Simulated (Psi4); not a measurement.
# U-revPBE/def2-SVPD run of C2H5S (SMILES [CH2]SC)

What is the vertical doublet–quartet gap of C2H5S at U-revPBE/def2-SVPD? 

The calculation is run with Psi4 1.11.

## 1. The molecule

The species is C2H5S (8 atoms), typed as a doublet with charge 0. SMILES: `[CH2]SC`. Geometry: relaxed at PBE0-D4/def2-TZVP.

Bond lengths: C1–S2 1.695 Å, S2–C3 1.794 Å, C1–H4 1.080 Å, C1–H5 1.080 Å, C3–H6 1.091 Å, C3–H7 1.090 Å, C3–H8 1.091 Å. Angles: C1–S2–C3 101.6°, S2–C1–H4 121.4°, S2–C1–H5 117.4°, S2–C3–H6 110.5°, S2–C3–H7 107.2°, S2–C3–H8 110.5°, H4–C1–H5 120.8°, H6–C3–H7 109.1°, H6–C3–H8 110.1°, H7–C3–H8 109.3°.

## 2. Energy and gradient at U-revPBE/def2-SVPD

Contents of job.py:

```python
import psi4

psi4.set_memory('1600 MB')
psi4.set_num_threads(1)
psi4.core.set_output_file('psi4.out', False)

m = psi4.geometry("""
0 2
C
S 1 1.69485
C 2 1.793879 1 101.60215
H 1 1.080475 2 121.37579 3 8.64935
H 1 1.079955 4 120.82845 2 -172.62205
H 3 1.090885 2 110.50506 1 -60.43289
H 3 1.089804 6 109.14029 2 117.67626
H 3 1.09061 7 109.30331 6 -120.4416
symmetry c1
no_reorient
no_com
""")

psi4.set_options({
    'basis': 'def2-SVPD',
    'reference': 'uks',
    'puream': True,
    'e_convergence': 1e-09,
    'd_convergence': 1e-08,
    'scf_type': 'pk',
    'dft_radial_points': 99,
    'dft_spherical_points': 590,
    'maxiter': 200,
})

E, wfn = psi4.gradient('revpbe', return_wfn=True)
psi4.oeprop(wfn, 'MULLIKEN_CHARGES', 'DIPOLE', 'MAYER_INDICES')
print('gradient / Eh bohr^-1')
print(E.np.round(6))
print(f'energy = {wfn.energy():.10f} Eh')
```

Launch:

```sh
$ python job.py
```

psi4.out:

```text
gradient() will perform analytic gradient computation.

   => Loading Basis Set <=

    Name: DEF2-SVPD
    Role: ORBITAL
    Keyword: BASIS

         ---------------------------------------------------------
                                   SCF
                              UKS Reference
                        1 Threads,   1525 MiB Core
         ---------------------------------------------------------

  ==> Geometry <==

    Molecular point group: c1
    Full point group: C1

    Geometry (in Angstrom), charge = 0, multiplicity = 2:

[... 137 lines left out ...]
   @UKS iter   1:  -476.64492409328420    8.91887e-02   8.33275e-03 ADIIS/DIIS
[... 5 lines left out ...]
   @UKS iter   7:  -477.08260337880392   -7.32049e-05   5.58795e-05 DIIS
[... 5 lines left out ...]
   @UKS iter  13:  -477.08262840527004   -5.20686e-11   2.63516e-08 DIIS
[... 13 lines left out ...]
   @S^2 Observed:                7.537664309E-01
[... 53 lines left out ...]
    One-Electron Energy =                -862.5807524749837967
[... 28 lines left out ...]
 Dipole X            :          0.0620460           -0.0998491           -0.0378032
[... 118 lines left out ...]
 Dipole Z            :          1.4755327           -1.4257314            0.0498013
[... 56 lines left out ...]
                 1                   2                   3                   4                   5

    1     0.00000000000000     0.77587985584655    -0.03100386352093     0.48517175667086     0.46410012856985
    2     0.77587985584655     0.00000000000000     0.53494875226845     0.01674619673652     0.02246874434487
    3    -0.03100386352093     0.53494875226845     0.00000000000000    -0.00734594521307     0.00663657210330
[... 4 lines of this table left out ...]
    8     0.00695421605641     0.01573432178483     0.47880551955065    -0.00304391654646    -0.00117566351812

                 6                   7                   8

    1     0.00661040148116     0.00679737299100     0.00695421605641
    2     0.01844055750776     0.03929696056101     0.01573432178483
    3     0.48027079923896     0.47940623989806     0.47880551955065
[... 4 lines of this table left out ...]
    8     0.05009464403170     0.03008247503714     0.00000000000000

  Atomic Valences:

 #  #
 Irrep: 1
      1:    3.371304496527896
      2:    2.634094772002242
      3:    3.897416518227315
      4:    0.915361617957299
      5:    0.955984342017695
      6:    1.176324150230381
      7:    1.180229897654711
      8:    1.165658036766207
```

On the terminal:

```text
gradient / Eh bohr^-1
[[-1.0720e-03 -8.4800e-04  6.0350e-03]
 [-2.4000e-05 -1.1831e-02 -1.3790e-02]
 [-3.6000e-05  8.5800e-04 -1.6440e-03]
 [ 1.4810e-03  9.5110e-03  6.6070e-03]
 [-3.4600e-04 -1.0018e-02  5.3460e-03]
 [ 8.5880e-03  5.4290e-03  3.8970e-03]
 [ 1.5000e-04  1.5210e-03 -1.0205e-02]
 [-8.7420e-03  5.3760e-03  3.7620e-03]]
energy = -477.0826284053 Eh
```

It took 47 s on 1 thread of AMD EPYC 9R45 (Zen 5), shared host; peak memory 0.62 GiB.

## 3. The quartet: the energy at U-revPBE/def2-SVPD

Contents of calc.inp:

```
memory 1600 mb

molecule geom {
  0 4
  C     -1.44885302     2.09211579    -1.30050952
  S      1.59549577     1.17578759    -0.91292669
  C      1.22851095    -1.64916399     0.92464299
  H     -2.97159433     1.17276403    -0.29800981
  H     -1.79070448     3.76943670    -2.41166848
  H      0.29763186    -1.22983376     2.71553644
  H      3.11615838    -2.38199978     1.30013157
  H      0.14702069    -3.05682098    -0.12245425
  units au
  symmetry c1
}

set globals {
  basis def2-SVPD
  reference uks
  puream true
  e_convergence 1e-09
  d_convergence 1e-08
  scf_type pk
  dft_radial_points 99
  dft_spherical_points 590
  maxiter 200
}

result, w = energy("revpbe", return_wfn=True)
```

Launch:

```sh
$ psi4 -n 1 calc.inp calc.out
```

calc.out:

```text
Psi4 1.11 release

   => Loading Basis Set <=

    Name: DEF2-SVPD
    Role: ORBITAL
    Keyword: BASIS

         ---------------------------------------------------------
                                   SCF
                              UKS Reference
                        1 Threads,   1525 MiB Core
         ---------------------------------------------------------

  ==> Geometry <==

    Molecular point group: c1
    Full point group: C1

    Geometry (in Bohr), charge = 0, multiplicity = 4:

[... 136 lines left out ...]
   @UKS iter SAD:  -476.73411342238637   -4.76734e+02   0.00000e+00
[... 4 lines left out ...]
   @UKS iter   5:  -476.85351777484851   -5.04683e-02   4.05545e-04 DIIS/ADIIS
[... 4 lines left out ...]
   @UKS iter  10:  -476.85490721261078   -2.19776e-07   1.48658e-06 DIIS
[... 4 lines left out ...]
   @UKS iter  15:  -476.85490724374557   -9.09495e-12   8.45889e-09 DIIS
[... 12 lines left out ...]
   @S   Expected:                1.500000000E+00
[... 50 lines left out ...]
    One-Electron Energy =                -861.1754690534744441
[... 4 lines left out ...]
    Total Energy =                       -476.8549072437455720
[... 10 lines left out ...]
Computation Completed

Properties will be evaluated at   0.000000,   0.000000,   0.000000 [a0]

Properties computed using the SCF density matrix

 Multipole Moments:

 ------------------------------------------------------------------------------------
     Multipole            Electronic (a.u.)      Nuclear  (a.u.)        Total (a.u.)
 ------------------------------------------------------------------------------------

 L = 1.  Multiply by 2.5417464519 to convert [e a0] to [Debye]
 Dipole X            :          1.8989256           -2.5017170           -0.6027914
 Dipole Y            :          2.2479894           -2.5231717           -0.2751823
 Dipole Z            :         -1.6636945            1.9033648            0.2396702
 Magnitude           :                                                    0.7046450

 ------------------------------------------------------------------------------------

	total time  =         39 seconds =       0.65 minutes

    Psi4 run time: 0:00:39.16
```

It took 41 s on 1 thread of AMD EPYC 9R45 (Zen 5), shared host; peak memory 0.63 GiB.

## 4. Results

Level: U-revPBE/def2-SVPD.

| quantity | value |
| --- | --- |
| doublet: total energy | -477.08263 Eh |
| doublet: dipole moment | 1.46 D |
| doublet: HOMO energy (highest over α and β) | -3.66 eV |
| doublet: LUMO energy (lowest over α and β) | -2.19 eV |
| doublet: ⟨S²⟩ | 0.754 |
| doublet: largest force on an atom | 0.934 eV/Å |
| quartet: total energy | -476.85491 Eh |
| quartet: dipole moment | 1.79 D |
| quartet: HOMO energy (highest over α and β) | -1.02 eV |
| quartet: ⟨S²⟩ | 3.756 |
| vertical energy of the quartet above the doublet | 6.197 eV |

**Reading.** At this shape the quartet lies 6.20 eV (598 kJ/mol) above the doublet. The largest force (doublet) is 0.93 eV/Å: the shape isn't a stationary point for this species at this level.
